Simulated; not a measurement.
Relaxation of C2H5FN2S (11 atoms, charge 0, multiplicity 1), to a largest force component of 0.02 eV/Å in at most 40 steps.

The calculation used UKS PBE0-D4/STO-3G.

```xyz
11
Properties=species:S:1:pos:R:3:forces:R:3
N -1.311 -0.998 0.699 -2.70 5.03 -1.96
C -0.253 -0.036 0.996 -2.12 0.79 1.62
S 1.276 -0.738 0.740 6.91 -4.41 2.09
C 0.678 0.588 -0.096 -3.03 1.27 -1.68
N 0.328 0.305 -1.516 -1.97 -1.43 2.78
F 1.136 1.845 0.166 0.50 1.30 -0.06
H -1.180 -1.825 1.195 0.88 -3.61 2.13
H -1.238 -1.191 -0.308 0.05 -0.41 -0.80
H -0.354 0.551 1.957 -0.35 -0.41 -1.06
H -0.218 1.093 -1.836 -1.04 1.69 -0.94
H 1.203 0.347 -1.976 2.87 0.19 -2.11
```

Where does it end, and by what steps?

It converged. Limits of this set-up: minimal basis. After 6 steps the energy has fallen by 1.421 eV; S3 moved furthest, 0.33 Å.

```tsv
step	energy less start (eV)	largest force component (eV/Å)	accepted
0	0.0000	6.913	yes
1	-1.1996	2.394	yes
2	-1.4008	0.564	yes
3	-1.4173	0.221	yes
4	-1.4207	0.047	yes
5	-1.4211	0.030	yes
6	-1.4211	0.006	yes
```

```xyz
11
Properties=species:S:1:pos:R:3
N -1.329 -0.838 0.565
C -0.157 -0.099 1.053
S 1.568 -0.716 0.883
C 0.691 0.576 -0.032
N 0.264 0.201 -1.417
F 1.077 1.899 0.108
H -1.376 -1.754 1.085
H -1.061 -1.086 -0.428
H -0.354 0.474 1.973
H -0.370 0.982 -1.737
H 1.113 0.304 -2.033
```

Whether the end is a true minimum wasn't checked by a vibrational analysis.

The run took 54 s on 1 thread of Intel(R) Xeon(R) Platinum 8259CL CPU @ 2.50GHz (Skylake/Cascade Lake), with other jobs on the host, peak memory 0.19 GiB.
